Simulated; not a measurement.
**Two structures, one formula**

The two ends of one reaction step of C₂H₂F₄, singlet (PBE0-D4/def2-TZVP).

A:

```csv
atom,x (Å),y (Å),z (Å)
F1,-2.2809,0.0876,0.9378
C2,0.4249,-0.6493,-0.4374
H3,-0.1824,-0.9239,-1.2882
F4,0.9178,-1.6481,0.2903
C5,0.7342,0.6092,-0.1521
F6,1.4982,0.9826,0.8349
F7,0.2975,1.6223,-0.8529
H8,-1.4092,-0.0802,0.6677
```

B:

F1  (-1.532, -0.802, -0.251)
C2  (-0.190, -0.715, -0.179)
H3  (0.248, -1.026, -1.133)
F4  (0.238, -1.535, 0.801)
C5  (0.190, 0.715, 0.179)
F6  (1.533, 0.802, 0.251)
F7  (-0.238, 1.535, -0.801)
H8  (-0.248, 1.026, 1.133)
(Å)

Basis: def2-TZVPP; cores frozen in the correlated methods. B3LYP uses VWN-RPA correlation.

(1) Which structure is lower at CCSD(T), and by how much? (An estimate is asked for; the value comes from the calculation.)

T1 diagnostic: at most 0.012.

## Answers

(1) By the calculation: B, by 122.9 kJ/mol (electronic energy, against the other). By their contacts, A is a complex of C₂HF₃ (FC=C(F)F) + HF and B is C₂H₂F₄ (FC(F)C(F)F).

All methods give the same order:

| method | E(B) − E(A) (kJ/mol) |
| --- | --- |
| SPW92 | -126.6 |
| PBE-D4 | -106.2 |
| BLYP-D4 | -96.9 |
| r2SCAN-D4 | -123.4 |
| B97M-V | -121.2 |
| PBE0-D4 | -123.0 |
| B3LYP-D4 | -112.4 |
| r2SCAN0-D4 | -133.2 |
| BHLYP-D4 | -134.0 |
| CAM-B3LYP-D4 | -127.6 |
| wB97X-V | -137.0 |
| wB97M-V | -125.8 |
| B2PLYP | -118.5 |
| PBE-QIDH | -133.7 |
| RPA on PBE | -125.9 |
| HF | -146.3 |
| MP2 | -121.8 |
| CCSD | -127.9 |
| CCSD(T) | -122.9 |

For scale, one of the runs: CCSD(T)/def2-TZVPP, 214 basis functions, launched by `dft run in.yaml --threads 4 --pin off --events-out ev --progress --plain --max-ram 9574MiB`. Hardware: 4 CPU threads of an Arm Neoverse V1, shared host. Wall time 2.6 min; peak host memory 3.7 GiB.
